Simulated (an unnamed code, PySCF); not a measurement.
Gas-phase reaction (SMILES): NC1CCCC1 + 6 [H][H] (H2) -> 5 C (CH4) + N (NH3); energy of full hydrogenation.

Structures are relaxed separately at B3LYP-D3(BJ)/def2-TZVP in the unnamed code, one conformer each, not searched for the lowest. Cores are frozen in the correlated levels unless marked. Spin-orbit coupling is left out. No relativistic terms. CBS(X,Y): correlation extrapolated as X^-3; Hartree-Fock from the larger set. Thermal terms are rigid-rotor harmonic-oscillator values from B3LYP-D3(BJ) frequencies (PySCF) at 298.15 K and 1 atm. 1 Eh = 627.5095 kcal/mol.

| species | E, CCSD(T)/CBS(cc-pVTZ,cc-pVQZ) (unnamed code) (Eh) | E, B3LYP-D3(BJ)/def2-TZVPD (unnamed code + dftd3) (Eh) | H - E (Eh) | G - E (Eh) |
|---|---|---|---|---|
| NC1CCCC1 | -251.57384 | -252.02786 | 0.16490 | 0.12702 |
| [H][H] (H2) | -1.17450 | -1.17983 | 0.01336 | -0.00144 |
| C (CH4) | -40.45816 | -40.53958 | 0.04840 | 0.02728 |
| N (NH3) | -56.50369 | -56.58902 | 0.03799 | 0.01614 |

Work out ΔE and ΔH, ΔG, ΔS and the equilibrium constant at 298.15 K at the first level, then ΔH at the second.


1. ΔE = [5×(-40.45816) + (-56.50369)] - [(-251.57384) + 6×(-1.17450)] = -0.17365 Eh = -109.0 kcal/mol at CCSD(T)/CBS(cc-pVTZ,cc-pVQZ).
2. The terms H - E add up to 0.03493 Eh, so ΔH = (-0.17365 + (0.03493))×627.5095 = -87.0 kcal/mol.
3. The terms G - E add up to 0.03416 Eh, so ΔG = -87.5 kcal/mol, and ΔS = (0.03493 - (0.03416))×627509.5/298.15 = 1.6 cal/(mol K).
4. log10 K = -ΔG/(RT ln 10) = 64.1, with RT ln 10 = 1.3642 kcal/mol.
5. At B3LYP-D3(BJ)/def2-TZVPD the same steps give ΔE = -113.0 and ΔH = -91.1 kcal/mol, a shift of -4.1 from the first level.
6. Tabulated enthalpies of formation (NC1CCCC1 -13.1 kcal/mol, CRC Handbook; [H][H] (H2) 0.0 kcal/mol, zero by definition; C (CH4) -17.8 kcal/mol, ATcT 1.112; N (NH3) -10.9 kcal/mol, ATcT 1.112) give ΔH = -86.8, so the errors are -0.2 and -4.3 kcal/mol; the tables hold anharmonic motion, scalar relativity, and any other conformers, which both levels lack, and core correlation, which the frozen-core level lacks. G2/97 and CRC values are older and not checked against later work.
